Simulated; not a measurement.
## Cost against result

The pair of OH⁻ (SMILES [OH-], atoms 1–2) and C₃H₃N (SMILES C=CC#N, atoms 3–9), both closed shells, in one local arrangement (a lower one may exist), relaxed at PBE0-D4/def2-TZVPD:

O1  (0.587, 1.192, -2.436)
H2  (-0.099, 0.847, -3.014)
C3  (0.497, 0.323, 0.126)
C4  (-0.448, -0.503, 0.593)
C5  (-0.506, -0.971, 1.935)
N6  (-0.566, -1.360, 3.023)
H7  (1.264, 0.650, 0.829)
H8  (0.510, 0.686, -0.995)
H9  (-1.240, -0.863, -0.061)
(Å)

Interaction energies are counterpoise-corrected; the time is that of the whole pair.

Program: an electronic-structure code. Basis: as named in each row. Cores are frozen in the correlated methods. B3LYP uses VWN-RPA correlation. Extrapolation: Hartree–Fock as exp(−7.88 √X), correlation as X^−2.97.

Times are rough, for one single point on 4 threads of a shared host (Arm Neoverse V1).

The estimate by CCSD(T) at an estimated basis limit (MP2 extrapolated from triple and quadruple zeta, plus CCSD(T) − MP2 in triple zeta) is -1.150 eV.

```tsv
method	basis	time (s)	interaction energy (eV)	method less estimate
HF	STO-3G	under 1	-1.519	-0.369
PBE-D4	STO-3G	under 1	-2.671	-1.521
SPW92	def2-SVP	under 1	-1.926	-0.776
B3LYP-D4	6-31G	under 1	-1.652	-0.502
PBE0-D4	def2-SVP	under 1	-1.608	-0.458
PBE-D4	def2-SVP	under 1	-1.668	-0.518
PBE-D4	def2-TZVPPD	2	-1.286	-0.135
revPBE-D4	def2-TZVPPD	2	-1.231	-0.080
BLYP-D4	def2-TZVPPD	2	-1.186	-0.035
PBE0-D4	def2-TZVPPD	2	-1.311	-0.161
B3LYP-D4	def2-TZVPPD	2	-1.233	-0.083
HSE06-D4	def2-TZVPPD	2	-1.314	-0.164
wB97M-V	def2-SVP	3	-1.452	-0.301
CCSD(T)	def2-SVP	3	-1.182	-0.032
r2SCAN-D4	def2-TZVPPD	4	-1.307	-0.157
B2PLYP	def2-TZVPPD	6	-1.131	0.020
wB97X-V	def2-TZVPPD	6	-1.203	-0.053
wB97M-V	def2-TZVPPD	7	-1.208	-0.057
B97M-V	def2-TZVPPD	8	-1.214	-0.064
MP2	def2-QZVPPD	23	-1.102	0.048
CCSD(T)	def2-TZVPPD	170	-1.092	0.058
```

The T1 diagnostic stays at or below 0.026. The restricted Hartree–Fock reference is unstable towards an unrestricted one at one or more of these structures.
